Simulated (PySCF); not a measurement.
# AlO (SMILES [O]=[Al]): UPBE0/STO-3G

What is the energy change on altering one bond length of AlO at UPBE0/STO-3G? Input form: a Python script.

The calculation is run with PySCF 2.14.0.

## (1) The system as given

AlO has 2 atoms, charge 0, and is taken as a doublet. SMILES: `[O]=[Al]`. Geometry: relaxed at PBE0-D4/def2-TZVP.

Bond lengths: O1–Al2 1.620 Å.

## (2) A single-point energy at UPBE0/STO-3G

calc.py

```python
from pyscf import gto, dft

molecule = gto.M(
    atom='''
O      0.000000     0.000000    -0.047092
Al     0.000000     0.000000     3.014056
''',
    charge=0,
    unit='bohr',
    basis='sto-3g',
    max_memory=1860,
    verbose=3,
    spin=1,
)

mf = dft.UKS(molecule)
mf.xc = 'pbe0'
mf.grids.level = 5
mf.conv_tol = 1e-10
mf.kernel()
if not mf.converged:
    mf = mf.newton().run(mf.mo_coeff, mf.mo_occ)

energy = mf.e_tot
print('Final energy', energy)
```

The run is started by

```console
$ OMP_NUM_THREADS=1 python calc.py
```

Log:

```text
WARN: HOMO -0.191483021974349 >= LUMO -0.19148302197435

converged SCF energy = -313.402443584798  <S^2> = 0.75803753  2S+1 = 2.0080214
Final energy -313.40244358479794
```

Run time: 2 s. Hardware: 1 thread of Arm Neoverse V2, shared host; peak memory 0.17 GiB.

## (3) The distorted shape

run.py

```python
from pyscf import gto, dft

molecule = gto.M(
    atom='O 0.000000 -0.000000 -0.834830; Al -0.000000 0.000000 1.594970',
    spin=1,
    verbose=3,
    max_memory=1860,
    basis='sto-3g',
)

mf = dft.UKS(molecule)
mf.xc = 'pbe0'
mf.conv_tol = 1e-10
mf.grids.level = 5
mf.kernel()
if not mf.converged:
    mf = mf.newton().run(mf.mo_coeff, mf.mo_occ)

energy = mf.e_tot
print('Final energy', energy)
```

The run is started by

```console
$ OMP_NUM_THREADS=1 python run.py
```

Log:

```text
WARN: HOMO 0.129040635306258 >= LUMO 0.129040635306261

converged SCF energy = -313.299465284529  <S^2> = 0.80257542  2S+1 = 2.051902
Final energy -313.29946528452865
```

Wall time 2.5 s (1 thread of Arm Neoverse V2, shared host); peak memory 0.17 GiB.

## (4) What came out

Level: UPBE0/STO-3G.

```
                                                          quantity          value
                                         first shape: total energy  -313.40244 Eh
                                        first shape: dipole moment         2.49 D
                   first shape: HOMO energy (highest over α and β)       -2.33 eV
                    first shape: LUMO energy (lowest over α and β)        1.68 eV
                                                 first shape: ⟨S²⟩          0.758
                                     distorted shape: total energy  -313.29947 Eh
                                    distorted shape: dipole moment         3.61 D
               distorted shape: HOMO energy (highest over α and β)        0.85 eV
                distorted shape: LUMO energy (lowest over α and β)        4.35 eV
                                             distorted shape: ⟨S²⟩          0.803
energy change with the O1–Al2 bond stretched from 1.620 to 2.430 Å       2.802 eV
```

**Reading.** With the O1–Al2 bond stretched from 1.620 to 2.430 Å the energy rises by 2.80 eV (270 kJ/mol). The first shape isn't relaxed at this level, so the change isn't measured from a minimum. The minimal basis adds a large error of its own.
